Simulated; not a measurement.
Two structures of C3H6F2, closed shell, reached by relaxing down either side of one saddle point (PBE0-D4/def2-TZVP). Energies are electronic, without zero-point energy. Program: an electronic-structure code. Basis: def2-TZVPP and def2-QZVPP. Cores are frozen in the correlated methods. Extrapolation: Hartree–Fock as exp(−7.88 √X), correlation as X^−2.97. First:

```
11
angstrom
H -1.1236 -1.1445 -1.0091
C -0.0616 -1.1296 -0.7514
C 0.3773 0.2605 -0.5007
F 0.1925 1.0522 -1.5651
C 0.8923 0.7785 0.6083
H -1.1334 0.8086 1.1161
F -1.9989 0.7114 1.4558
H 0.4924 -1.5482 -1.5954
H 0.0987 -1.7507 0.1282
H 1.1847 1.8194 0.6510
H 1.0793 0.1424 1.4624
```

Second:

```xyz
11
angstrom
H -1.6567 -0.6622 0.0110
C 0.2371 -1.0571 -0.7732
C 0.3700 0.2390 -0.5170
F 0.2173 1.1196 -1.5148
C 0.6620 0.8983 0.7745
H -0.1522 1.5777 1.0389
F -2.4597 -0.5814 0.4829
H 0.0328 -1.4065 -1.7767
H 0.3919 -1.7799 0.0159
H 1.5768 1.4905 0.6914
H 0.7806 0.1616 1.5670
```

Problem. Which bonds change from the first to the second?

Solution. C₃H₅F (C=C(C)F) + HF → C₃H₅F (C=C(C)F) + HF; bonds formed: H1–F7, C5–H6; bonds broken: H1–C2, H6–F7.

Problem. Give the saddle point's structure and its height above each. (Judge from chemistry; the value comes from the calculation.)

Solution. The calculation gives: 214.1 kJ/mol above the first and 214.1 kJ/mol above the second (CCSD(T) at an estimated basis limit (MP2 extrapolated from triple and quadruple zeta, plus CCSD(T) − MP2 in triple zeta)).
```xyz
11
angstrom
H -1.1244 -0.6594 -0.1348
C -0.0802 -1.0503 -0.7040
C 0.5056 0.2171 -0.5282
F 0.6135 0.9775 -1.5898
C 0.5975 0.8494 0.7257
H -0.6349 0.7128 0.8977
F -1.8586 0.0621 0.7987
H -0.1992 -1.3904 -1.7262
H 0.2470 -1.8072 0.0047
H 0.9639 1.8695 0.7269
H 0.9697 0.2187 1.5292
```

T1 diagnostic: at most 0.018.

For scale, one of the runs: CCSD(T)/def2-TZVPP, 239 basis functions, launched by `dft run in.yaml --threads 4 --pin off --events-out ev --progress --plain --max-ram 9574MiB`. Hardware: 4 CPU threads of a Oxide Virtual Turin-like, shared host. Wall time 99 s; peak host memory 5.1 GiB.
